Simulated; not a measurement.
Elastic constant C11 (GPa) of 37 elemental metals, computed with PBE (PAW) and with LDA (PAW). The set holds measured phases with no doubt noted on the run or the magnetic state but for the caveats below. 6 more of the class have both values but aren't in it, for one of these reasons: built or high-temperature cells, doubts on the run or the magnetic state, unlike cells, values of zero, layered or molecular crystals. Solids without a value at one level (not run, failed, or a magnetic order lost), or held back for tests, aren't counted.

Every twentieth of the way through the set, in order of the shift (worked out from unrounded values):

```csv
solid,PBE,LDA,shift (%)
hcp Y,77.0,75.2,-2.4
hcp Ti,176,185,+5.2
hcp Be,321,341,+6.0
fcc Ca,22.4,23.9,+6.4
fcc Al,105,115,+9.5
hcp Re,608,673,+10.7
hcp Sc,101,114,+12.9
hcp Tc,489,556,+13.8
fcc Ir,584,672,+15.0
hcp Ru,567,658,+16.1
bcc Ba,11.9,14.2,+19.8
fcc Rh,412,502,+22
fcc Ni,283,351,+24
fcc Pt,306,381,+24
fcc Pb,47.1,59.9,+27
hcp Co,352,462,+31
fcc Cu,178,235,+32
fcc Pd,199,271,+36
hcp Zn,177,242,+36
fcc Ag,111,169,+52
hcp Cd,83.9,152,+81
```

The shift from PBE to LDA has a median of +19.8 %, and eight in ten lie between +6.0 % and +37 %; LDA is the larger in 35 of 37. Each level is at its own cell, so the shift holds the change of volume too.

The program's runs of these crystals have no spin polarisation, but for bcc Fe, hcp Co, fcc Ni.

Density-functional runs with spin start from parallel moments for bcc Fe, parallel moments for hcp Co, parallel moments for fcc Ni.

Spin–orbit coupling is left out, also for the solids with elements from indium on (fcc Pt, hcp Os, bcc Ba, white tin (β-Sn), double-hcp La, hcp Tl, fcc Ir, hcp Re, bcc Cs, hcp Hf and 3 more); its size isn't shown.

Each level is taken at its own relaxed cell. The program's density-functional and Hartree–Fock values are scalar-relativistic unless marked +SOC, with PAW data made under PBE.
